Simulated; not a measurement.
# SiH3+: energies up the ladder, part 2 of 2

Wanted for SiH3+: energies up the ladder. Charge +1.

Gaussian bases. The steps go on from the part before.

## (8) Single point, wB97M-V/def2-TZVPP

Input file input.yaml:

```yaml
crystal:
  periodic: [false, false, false]
  atoms:
    - { symbol: Si, position_ang: [-1.578e-05, 2.3e-07, -7.732e-05] }
    - { symbol: H, position_ang: [-0.11674479, 1.46677328, 0.03658858] }
    - { symbol: H, position_ang: [-1.1993054, -0.83795365, 0.16095575] }
    - { symbol: H, position_ang: [1.31605597, -0.62881986, -0.197397] }
total_charge: 1
basis:
  gaussian: { orbitals: def2-TZVPP }
hamiltonian:
  xc: { name: wB97M-V }
```

Command:

```bash
> dft run input.yaml --threads 2 --pin off --max-ram 5120MiB --backend cpu --events-out ev --progress --plain --runs-dir out
```

The log of the run, cut to the lines that bear on the results:

```text
Warning: RAYON_NUM_THREADS=2 ignored (pool sized by the plan → 2); use --threads N
[...]
Functional definition: wB97M-V
[...]
  gx(w, u) = 1 - cx + cx01*u + cx10*w
  gss(w, u) = css00 + css04*u^4 + css10*w + css20*w^2 + css43*w^4*u^3
  gos(w, u) = cos00 + cos10*w + (cos20 + cos21*u)*w^2 + (cos60 + cos61*u)*w^6
[...]
      + integral(e_c_pw_mod_opposite_spin*gos(b97_w_opposite, b97_u_opposite)) + vv10(b, c)
468 factors; their error is unknown
115 factors; integrals over basis functions are off by at most 3.0e-5 eV
[...]
mean field -7915.92749835 eV, -290.9049699559 hartree, gradient 3.1e-5 eV, S^2 0.000000; 0 other end points of the search recorded, 0 dependent functions left out
reference -7915.92753840 eV, -290.9049714279 hartree; 8, 8 occupied and 76, 76 virtual orbitals, 468 factors
Total energy: -7915.92753840 eV, -290.9049714279 hartree
```

Wall time 1.3 s (2 threads of Arm Neoverse V1, shared host); peak memory 0.13 GiB.

## (9) Single point, B2PLYP/def2-TZVPP

input.yaml, as its differences from that of step 8:

```diff
@@ -11,2 +11,2 @@
 hamiltonian:
-  xc: { name: wB97M-V }
+  xc: { name: B2PLYP }
```

Command:

```bash
> dft run input.yaml --threads 2 --pin off --max-ram 5120MiB --backend cpu --events-out ev --progress --plain --runs-dir out
```

The log of the run:

```text
Warning: RAYON_NUM_THREADS=2 ignored (pool sized by the plan → 2); use --threads N
Engine: dft, aarch64-unknown-linux-gnu
Functional definition: B2PLYP
  parameter a = 0.53
  parameter c = 0.27
  exchange = (1 - a)*b88_x + a*exact_x
  correlation = (1 - c)*lyp_c + c*(mp2_os + mp2_ss)
464 factors; integrals over basis functions are off by at most 1.3e-3 eV
mean field evaluation 1: about -7912.4002 eV, gradient 7.9e0 eV
mean field evaluation 2: about -7912.3959 eV, gradient 7.9e0 eV
mean field evaluation 4: about -7912.5428 eV, gradient 5.2e-1 eV
mean field evaluation 8: about -7912.5430 eV, gradient 5.9e-4 eV
mean field -7912.54301495 eV, -290.7805924850 hartree, gradient 3.6e-6 eV, S^2 0.000000; 0 other end points of the search recorded, 0 dependent functions left out
5 core orbitals not correlated: weight in the atoms' cores, before any rotation towards them, 1.000 or more for the frozen orbitals, at most 0.000 for the correlated occupied ones
reference -7912.54314294 eV, -290.7805971888 hartree; 3, 3 occupied and 76, 76 virtual orbitals, 464 factors
second order -3.44752331 eV of doubles, -0.00000000 eV of singles
Total energy: -7913.47397424 eV, -290.8148046079 hartree
```

Wall time 0.58 s (2 threads of Arm Neoverse V1, shared host); peak memory 0.095 GiB.

## (10) Single point, LDA/def2-TZVPP

input.yaml, as its differences from that of step 9:

```diff
@@ -11,2 +11,2 @@
 hamiltonian:
-  xc: { name: B2PLYP }
+  xc: lda
```

Command:

```bash
> dft run input.yaml --threads 2 --pin off --max-ram 5120MiB --backend cpu --events-out ev --progress --plain --runs-dir out
```

The log of the run:

```text
Warning: RAYON_NUM_THREADS=2 ignored (pool sized by the plan → 2); use --threads N
Engine: dft, aarch64-unknown-linux-gnu
Functional definition: SPW92
  exchange = slater_x
  correlation = pw_c
465 factors; their error is unknown
mean field evaluation 1: about -7882.9847 eV, gradient 1.6e1 eV
mean field evaluation 2: about -7883.8300 eV, gradient 6.6e0 eV
mean field evaluation 4: about -7883.9481 eV, gradient 2.5e-2 eV
mean field evaluation 8: about -7883.9305 eV, gradient 6.6e-4 eV
mean field -7883.93050137 eV, -289.7291020053 hartree, gradient 3.9e-5 eV, S^2 0.000000; 0 other end points of the search recorded, 0 dependent functions left out
reference -7883.93053346 eV, -289.7291031845 hartree; 8, 8 occupied and 76, 76 virtual orbitals, 465 factors
Total energy: -7883.93053346 eV, -289.7291031845 hartree
```

Wall time 0.23 s (2 threads of Arm Neoverse V1, shared host); peak memory 0.08 GiB.

## (11) Single point, PBE0-D4/def2-SVP

input.yaml, as its differences from that of step 10:

```diff
@@ -9,4 +9,5 @@
 basis:
-  gaussian: { orbitals: def2-TZVPP }
+  gaussian: { orbitals: def2-SVP }
 hamiltonian:
-  xc: lda
+  xc: pbe0
+  dispersion: d4
```

Command:

```bash
> dft run input.yaml --threads 2 --pin off --max-ram 5120MiB --backend cpu --events-out ev --progress --plain --runs-dir out
```

The log of the run:

```text
Warning: RAYON_NUM_THREADS=2 ignored (pool sized by the plan → 2); use --threads N
Engine: dft, aarch64-unknown-linux-gnu
Functional definition: PBE0
  parameter a = 0.25
  parameter kappa = 0.804
  parameter beta = 0.06672455060314922
  exchange = (1 - a)*pbe_x(kappa = kappa, mu = beta*pi^2/3) + a*exact_x
  correlation = pbe_c(beta = beta)
322 factors; integrals over basis functions are off by at most 1.1e-3 eV
mean field evaluation 1: about -7910.2688 eV, gradient 7.4e0 eV
mean field evaluation 2: about -7910.4706 eV, gradient 8.7e-1 eV
mean field evaluation 4: about -7910.4730 eV, gradient 1.2e-1 eV
mean field evaluation 8: about -7910.4730 eV, gradient 6.8e-5 eV
mean field -7910.47304599 eV, -290.7045225288 hartree, gradient 6.8e-5 eV, S^2 0.000000; 0 other end points of the search recorded, 0 dependent functions left out
reference -7910.47306479 eV, -290.7045232197 hartree; 8, 8 occupied and 25, 25 virtual orbitals, 322 factors
Total energy: -7910.48758332 eV, -290.7050567658 hartree
```

Wall time 0.22 s (2 threads of Arm Neoverse V1, shared host); peak memory 0.069 GiB.

## (12) Single point, PBE-D4/def2-SVP

input.yaml, as its differences from that of step 11:

```diff
@@ -11,3 +11,3 @@
 hamiltonian:
-  xc: pbe0
+  xc: pbe
   dispersion: d4
```

Command:

```bash
> dft run input.yaml --threads 2 --pin off --max-ram 5120MiB --backend cpu --events-out ev --progress --plain --runs-dir out
```

The log of the run:

```text
Warning: RAYON_NUM_THREADS=2 ignored (pool sized by the plan → 2); use --threads N
Engine: dft, aarch64-unknown-linux-gnu
Functional definition: PBE
  parameter kappa = 0.804
  parameter beta = 0.06672455060314922
  exchange = pbe_x(kappa = kappa, mu = beta*pi^2/3)
  correlation = pbe_c(beta = beta)
370 factors; their error is unknown
mean field evaluation 1: about -7908.9478 eV, gradient 1.2e1 eV
mean field evaluation 2: about -7909.5546 eV, gradient 3.3e0 eV
mean field evaluation 4: about -7909.6040 eV, gradient 1.2e-1 eV
mean field evaluation 8: about -7909.5707 eV, gradient 1.1e-2 eV
mean field -7909.57067904 eV, -290.6713611551 hartree, gradient 2.1e-5 eV, S^2 0.000000; 0 other end points of the search recorded, 0 dependent functions left out
reference -7909.57070432 eV, -290.6713620841 hartree; 8, 8 occupied and 25, 25 virtual orbitals, 370 factors
Total energy: -7909.58848832 eV, -290.6720156341 hartree
```

Wall time 0.22 s (2 threads of Arm Neoverse V1, shared host); peak memory 0.069 GiB.

## (13) Single point, CCSD(T)/def2-TZVPP

input.yaml, as its differences from that of step 12:

```diff
@@ -9,5 +9,4 @@
 basis:
-  gaussian: { orbitals: def2-SVP }
-hamiltonian:
-  xc: pbe
-  dispersion: d4
+  gaussian: { orbitals: def2-TZVPP }
+correlation:
+  method: ccsd_t
```

Command:

```bash
> dft run input.yaml --threads 2 --pin off --max-ram 5120MiB --backend cpu --events-out ev --progress --plain --runs-dir out
```

The log of the run, cut to the lines that bear on the results:

```text
Warning: RAYON_NUM_THREADS=2 ignored (pool sized by the plan → 2); use --threads N
[...]
Functional definition: HF
[...]
464 factors; integrals over basis functions are off by at most 1.3e-3 eV
[...]
mean field -7901.06465504 eV, -290.3587705389 hartree, gradient 7.7e-7 eV, S^2 0.000000; 0 other end points of the search recorded, 0 dependent functions left out
5 core orbitals not correlated: weight in the atoms' cores, before any rotation towards them, 1.000 or more for the frozen orbitals, at most 0.000 for the correlated occupied ones
reference -7901.06465504 eV, -290.3587705389 hartree; 3, 3 occupied and 76, 76 virtual orbitals, 464 factors
second order -2.80694131 eV of doubles, -0.00000000 eV of singles
cycle   1  -3.27628819 eV  change   -4.7e-1 eV  update   4.9e-2
[...]
cycle   8  -3.46730367 eV  change   -2.4e-6 eV  update   4.7e-6
perturbative correction -0.06005847 eV, -0.0022071080 hartree
Total energy: -7904.59201719 eV, -290.4883987067 hartree
```

Run time: 0.48 s. Hardware: 2 threads of Arm Neoverse V1, shared host; peak memory 0.17 GiB.

## (14) Single point, CCSD(T)/def2-QZVPP

input.yaml, as its differences from that of step 13:

```diff
@@ -9,3 +9,3 @@
 basis:
-  gaussian: { orbitals: def2-TZVPP }
+  gaussian: { orbitals: def2-QZVPP.json }
 correlation:
```

Command:

```bash
> dft run input.yaml --threads 2 --pin off --max-ram 5120MiB --backend cpu --events-out ev --progress --plain --runs-dir out
```

The log of the run, cut to the lines that bear on the results:

```text
Warning: RAYON_NUM_THREADS=2 ignored (pool sized by the plan → 2); use --threads N
[...]
Functional definition: HF
[...]
924 factors; integrals over basis functions are off by at most 8.7e-4 eV
[...]
mean field -7901.31375674 eV, -290.3679248575 hartree, gradient 1.2e-6 eV, S^2 0.000000; 0 other end points of the search recorded, 0 dependent functions left out
5 core orbitals not correlated: weight in the atoms' cores, before any rotation towards them, 1.000 or more for the frozen orbitals, at most 0.000 for the correlated occupied ones
reference -7901.31375674 eV, -290.3679248575 hartree; 3, 3 occupied and 152, 152 virtual orbitals, 924 factors
second order -2.99834051 eV of doubles, -0.00000000 eV of singles
cycle   1  -3.42164454 eV  change   -4.2e-1 eV  update   4.8e-2
[...]
cycle   8  -3.61196186 eV  change   -7.1e-6 eV  update   4.9e-6
perturbative correction -0.06604182 eV, -0.0024269921 hartree
Total energy: -7904.99176042 eV, -290.5030889997 hartree
```

Run time: 3.5 s. Hardware: 2 threads of Arm Neoverse V1, shared host; peak memory 0.79 GiB.

## (15) Extrapolation to the basis-set limit

CCSD(T)/CBS estimate, frozen core: CCSD(T) correlation extrapolated, from def2-TZVPP and def2-QZVPP: mean field -7901.3481 eV, total -7905.1377 eV. The exponents are 7.88 (mean field) and 2.97 (correlation).

## (16) The levels compared

```
             level  Si1–H2 (Å)  Si1–H3 (Å)  rotational constants (MHz)  highest frequency (cm⁻¹)  CPU time
PBE0-D4/def2-TZVPP      1.4719      1.4719       154310, 154310, 77157                      2345     4.1 s
```

Constants are for the commonest isotopes at the equilibrium geometry; times are CPU times of the relaxations.

## (17) Total energies

```
               level  energy (eV)  CPU time
   PBE-D4/def2-TZVPP   -7912.4182    0.59 s
r2SCAN-D4/def2-TZVPP   -7915.8396     1.3 s
 B3LYP-D4/def2-TZVPP   -7917.5446    0.72 s
  wB97M-V/def2-TZVPP   -7915.9275     2.5 s
   B2PLYP/def2-TZVPP   -7913.4740       1 s
      LDA/def2-TZVPP   -7883.9305    0.37 s
    PBE0-D4/def2-SVP   -7910.4876    0.36 s
     PBE-D4/def2-SVP   -7909.5885    0.36 s
  CCSD(T)/def2-TZVPP   -7904.5920    0.82 s
  CCSD(T)/def2-QZVPP   -7904.9918     6.8 s
         CCSD(T)/CBS   -7905.1377         -
```

## (18) What came out

What follows sums up all 2 parts.

| quantity | value |
| --- | --- |
| Si1–H2 at PBE0-D4/def2-TZVPP | 1.472 Å |
| Si1–H3 at PBE0-D4/def2-TZVPP | 1.472 Å |
| frequencies at PBE0-D4/def2-TZVPP | 833 to 2345 cm⁻¹ |
| energy at CCSD(T)/CBS | -7905.138 eV |

What this shows: No mode is imaginary, so the geometry is a minimum. These totals serve in differences with atoms or fragments at the same level; alone they don't rank the methods.
